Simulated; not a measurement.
Molecular dynamics of BH4NO

The input (input.yaml):

```yaml
crystal:
  periodic: [false, false, false]
  atoms:
    - { symbol: B, position_ang: [0.058045, 0.069342, -0.001914] }
    - { symbol: O, position_ang: [-0.006406, -0.521027, 1.233871] }
    - { symbol: H, position_ang: [-0.86622, -0.423967, 1.643057] }
    - { symbol: "N", position_ang: [1.25816, 0.003909, -0.714212] }
    - { symbol: H, position_ang: [2.076227, -0.458828, -0.354895] }
    - { symbol: H, position_ang: [1.374289, 0.413549, -1.6218] }
    - { symbol: H, position_ang: [-0.889195, 0.635622, -0.477006] }
basis:
  gaussian: { orbitals: def2-TZVP }
hamiltonian:
  xc: pbe0
md:
  timestep: 1.0
  n_steps: 100
  ensemble: nvt_nose_hoover
  temperature: 1000.0
  initial_velocities: maxwell_boltzmann
  seed: 874852
  nose_hoover: { tau: 300.0, chain_length: 3 }
```

Launched with:

```bash
$ dft run input.yaml --threads 2 --pin off --max-ram 3072MiB --backend cpu --events-out ev --progress --plain --runs-dir out
```

It starts from a relaxed structure.

Output, in part (one step line in 2, the closing report, with atoms numbered from 0):

```
md step     0: t =     0.00 fs  T =  1000.0 K  F+E_penalty+E_count = -4277.88638714 eV  E_kin = 0.646300 eV  conserved = -4277.24008715 eV  (25 SCF iters)
md step     2: t =     2.00 fs  T =   573.3 K  F+E_penalty+E_count = -4277.58448257 eV  E_kin = 0.370515 eV  conserved = -4277.21396984 eV  (29 SCF iters)
md step     4: t =     4.00 fs  T =   525.2 K  F+E_penalty+E_count = -4277.56284908 eV  E_kin = 0.339408 eV  conserved = -4277.22345584 eV  (29 SCF iters)
md step     6: t =     6.00 fs  T =   373.2 K  F+E_penalty+E_count = -4277.46420879 eV  E_kin = 0.241220 eV  conserved = -4277.22302865 eV  (30 SCF iters)
md step     8: t =     8.00 fs  T =   439.4 K  F+E_penalty+E_count = -4277.51432507 eV  E_kin = 0.283962 eV  conserved = -4277.23043270 eV  (30 SCF iters)
md step    10: t =    10.00 fs  T =   423.8 K  F+E_penalty+E_count = -4277.49270240 eV  E_kin = 0.273877 eV  conserved = -4277.21895408 eV  (29 SCF iters)
md step    12: t =    12.00 fs  T =   459.9 K  F+E_penalty+E_count = -4277.51632963 eV  E_kin = 0.297261 eV  conserved = -4277.21925757 eV  (30 SCF iters)
md step    14: t =    14.00 fs  T =   657.4 K  F+E_penalty+E_count = -4277.65931636 eV  E_kin = 0.424847 eV  conserved = -4277.23476792 eV  (29 SCF iters)
md step    16: t =    16.00 fs  T =   264.7 K  F+E_penalty+E_count = -4277.37681297 eV  E_kin = 0.171065 eV  conserved = -4277.20613897 eV  (29 SCF iters)
md step    18: t =    18.00 fs  T =   509.4 K  F+E_penalty+E_count = -4277.56193271 eV  E_kin = 0.329217 eV  conserved = -4277.23320251 eV  (29 SCF iters)
md step    20: t =    20.00 fs  T =   342.7 K  F+E_penalty+E_count = -4277.43614150 eV  E_kin = 0.221485 eV  conserved = -4277.21526040 eV  (29 SCF iters)
md step    22: t =    22.00 fs  T =   517.1 K  F+E_penalty+E_count = -4277.55818108 eV  E_kin = 0.334223 eV  conserved = -4277.22469075 eV  (30 SCF iters)
md step    24: t =    24.00 fs  T =   472.5 K  F+E_penalty+E_count = -4277.52833894 eV  E_kin = 0.305381 eV  conserved = -4277.22387244 eV  (30 SCF iters)
md step    26: t =    26.00 fs  T =   581.5 K  F+E_penalty+E_count = -4277.60613355 eV  E_kin = 0.375824 eV  conserved = -4277.23139890 eV  (29 SCF iters)
md step    28: t =    28.00 fs  T =   443.6 K  F+E_penalty+E_count = -4277.50396617 eV  E_kin = 0.286709 eV  conserved = -4277.21857331 eV  (29 SCF iters)
md step    30: t =    30.00 fs  T =   391.4 K  F+E_penalty+E_count = -4277.46905422 eV  E_kin = 0.252969 eV  conserved = -4277.21755642 eV  (30 SCF iters)
md step    32: t =    32.00 fs  T =   695.0 K  F+E_penalty+E_count = -4277.68069576 eV  E_kin = 0.449169 eV  conserved = -4277.23325939 eV  (30 SCF iters)
md step    34: t =    34.00 fs  T =   572.5 K  F+E_penalty+E_count = -4277.58100747 eV  E_kin = 0.369982 eV  conserved = -4277.21305845 eV  (30 SCF iters)
md step    36: t =    36.00 fs  T =   684.3 K  F+E_penalty+E_count = -4277.67053739 eV  E_kin = 0.442260 eV  conserved = -4277.23064446 eV  (30 SCF iters)
md step    38: t =    38.00 fs  T =   442.6 K  F+E_penalty+E_count = -4277.49989093 eV  E_kin = 0.286075 eV  conserved = -4277.21646698 eV  (30 SCF iters)
md step    40: t =    40.00 fs  T =   569.8 K  F+E_penalty+E_count = -4277.59148368 eV  E_kin = 0.368240 eV  conserved = -4277.22617450 eV  (30 SCF iters)
md step    42: t =    42.00 fs  T =   404.8 K  F+E_penalty+E_count = -4277.47504952 eV  E_kin = 0.261590 eV  conserved = -4277.21668922 eV  (30 SCF iters)
md step    44: t =    44.00 fs  T =   612.0 K  F+E_penalty+E_count = -4277.62514507 eV  E_kin = 0.395539 eV  conserved = -4277.23311904 eV  (30 SCF iters)
md step    46: t =    46.00 fs  T =   481.4 K  F+E_penalty+E_count = -4277.52563410 eV  E_kin = 0.311155 eV  conserved = -4277.21837487 eV  (29 SCF iters)
md step    48: t =    48.00 fs  T =   392.5 K  F+E_penalty+E_count = -4277.47000382 eV  E_kin = 0.253645 eV  conserved = -4277.22052467 eV  (29 SCF iters)
md step    50: t =    50.00 fs  T =   456.1 K  F+E_penalty+E_count = -4277.51922448 eV  E_kin = 0.294789 eV  conserved = -4277.22891346 eV  (29 SCF iters)
md step    52: t =    52.00 fs  T =   380.9 K  F+E_penalty+E_count = -4277.45654776 eV  E_kin = 0.246159 eV  conserved = -4277.21515363 eV  (29 SCF iters)
md step    54: t =    54.00 fs  T =   504.8 K  F+E_penalty+E_count = -4277.54930048 eV  E_kin = 0.326237 eV  conserved = -4277.22820446 eV  (28 SCF iters)
md step    56: t =    56.00 fs  T =   424.2 K  F+E_penalty+E_count = -4277.48564050 eV  E_kin = 0.274157 eV  conserved = -4277.21696356 eV  (29 SCF iters)
md step    58: t =    58.00 fs  T =   711.2 K  F+E_penalty+E_count = -4277.68431739 eV  E_kin = 0.459647 eV  conserved = -4277.23063823 eV  (29 SCF iters)
md step    60: t =    60.00 fs  T =   419.9 K  F+E_penalty+E_count = -4277.47995525 eV  E_kin = 0.271352 eV  conserved = -4277.21508341 eV  (29 SCF iters)
md step    62: t =    62.00 fs  T =   471.1 K  F+E_penalty+E_count = -4277.53038475 eV  E_kin = 0.304487 eV  conserved = -4277.23273895 eV  (30 SCF iters)
md step    64: t =    64.00 fs  T =   311.5 K  F+E_penalty+E_count = -4277.40686213 eV  E_kin = 0.201316 eV  conserved = -4277.21276561 eV  (30 SCF iters)
md step    66: t =    66.00 fs  T =   542.9 K  F+E_penalty+E_count = -4277.56963060 eV  E_kin = 0.350851 eV  conserved = -4277.22638361 eV  (30 SCF iters)
md step    68: t =    68.00 fs  T =   574.6 K  F+E_penalty+E_count = -4277.58813073 eV  E_kin = 0.371378 eV  conserved = -4277.22494547 eV  (30 SCF iters)
md step    70: t =    70.00 fs  T =   610.9 K  F+E_penalty+E_count = -4277.60585711 eV  E_kin = 0.394795 eV  conserved = -4277.21980750 eV  (30 SCF iters)
md step    72: t =    72.00 fs  T =   628.1 K  F+E_penalty+E_count = -4277.62452501 eV  E_kin = 0.405956 eV  conserved = -4277.22803141 eV  (28 SCF iters)
md step    74: t =    74.00 fs  T =   375.3 K  F+E_penalty+E_count = -4277.45138355 eV  E_kin = 0.242584 eV  conserved = -4277.21873848 eV  (29 SCF iters)
md step    76: t =    76.00 fs  T =   509.8 K  F+E_penalty+E_count = -4277.54480805 eV  E_kin = 0.329500 eV  conserved = -4277.22574922 eV  (29 SCF iters)
md step    78: t =    78.00 fs  T =   462.6 K  F+E_penalty+E_count = -4277.50115050 eV  E_kin = 0.298994 eV  conserved = -4277.21313782 eV  (44 SCF iters)
md step    80: t =    80.00 fs  T =   734.5 K  F+E_penalty+E_count = -4277.69985889 eV  E_kin = 0.474716 eV  conserved = -4277.23683053 eV  (29 SCF iters)
md step    82: t =    82.00 fs  T =   471.7 K  F+E_penalty+E_count = -4277.50358703 eV  E_kin = 0.304866 eV  conserved = -4277.21111997 eV  (29 SCF iters)
md step    84: t =    84.00 fs  T =   629.5 K  F+E_penalty+E_count = -4277.62363543 eV  E_kin = 0.406877 eV  conserved = -4277.22982432 eV  (29 SCF iters)
md step    86: t =    86.00 fs  T =   330.3 K  F+E_penalty+E_count = -4277.41949864 eV  E_kin = 0.213474 eV  conserved = -4277.21972146 eV  (29 SCF iters)
md step    88: t =    88.00 fs  T =   331.5 K  F+E_penalty+E_count = -4277.42051728 eV  E_kin = 0.214229 eV  conserved = -4277.22032547 eV  (30 SCF iters)
md step    90: t =    90.00 fs  T =   505.8 K  F+E_penalty+E_count = -4277.53617134 eV  E_kin = 0.326898 eV  conserved = -4277.22392462 eV  (29 SCF iters)
md step    92: t =    92.00 fs  T =   644.9 K  F+E_penalty+E_count = -4277.62798405 eV  E_kin = 0.416800 eV  conserved = -4277.22655304 eV  (30 SCF iters)
md step    94: t =    94.00 fs  T =   636.8 K  F+E_penalty+E_count = -4277.62243133 eV  E_kin = 0.411573 eV  conserved = -4277.22717893 eV  (29 SCF iters)
md step    96: t =    96.00 fs  T =   346.7 K  F+E_penalty+E_count = -4277.41752440 eV  E_kin = 0.224085 eV  conserved = -4277.21039580 eV  (30 SCF iters)
md step    98: t =    98.00 fs  T =   563.2 K  F+E_penalty+E_count = -4277.58441564 eV  E_kin = 0.363971 eV  conserved = -4277.23808182 eV  (29 SCF iters)
md step   100: t =   100.00 fs  T =   151.6 K  F+E_penalty+E_count = -4277.28710168 eV  E_kin = 0.097984 eV  conserved = -4277.20726880 eV  (45 SCF iters)
Total energy: -4277.28712824 eV, -157.1874027133 hartree
Atom 0 at     0.043826     0.142487    -0.041211 Å, force     1.003022    -2.982383     3.128489 eV/Å
Atom 1 at    -0.002411    -0.557692     1.231374 Å, force     0.391184     1.241383    -1.318089 eV/Å
Atom 2 at    -0.801267    -0.416271     1.743591 Å, force     0.019104     0.086482    -0.271612 eV/Å
Atom 3 at     1.278077     0.017401    -0.688564 Å, force    -4.163861     2.714297    -4.596810 eV/Å
Atom 4 at     2.017773    -0.410162    -0.313819 Å, force     3.312089    -2.010463     1.692991 eV/Å
Atom 5 at     1.282203     0.120975    -1.750738 Å, force     0.347251    -0.077888     2.418094 eV/Å
Atom 6 at    -0.991299     0.481882    -0.385006 Å, force    -0.908790     1.028572    -1.053063 eV/Å
Dipole moment:    -0.025840     0.068311    -0.199965 e Å
```

The run went to its last step. The conserved energy stayed within 5 meV per atom of its start (net change 4.7 meV per atom), so there is no drift, though single steps change it by up to 25 meV in the whole system, a sign of fast motions only just resolved. The mean temperature of the second half is 51 % below the set value. A run of 0.1 ps of so small a system gives no equilibrium averages.

The same pairs are bonded in the first frame and the last. Pairs count as bonded within 1.25 times the sum of covalent radii (0.12 Å more for H–H).

Last frame:

```xyz
7
Properties=species:S:1:pos:R:3
B 0.044 0.142 -0.041
O -0.002 -0.558 1.231
H -0.801 -0.416 1.744
N 1.278 0.017 -0.689
H 2.018 -0.410 -0.314
H 1.282 0.121 -1.751
H -0.991 0.482 -0.385
```

Time of the run: 98 s on 2 threads of Arm Neoverse V2, with other jobs on the host, peak memory 0.18 GiB.
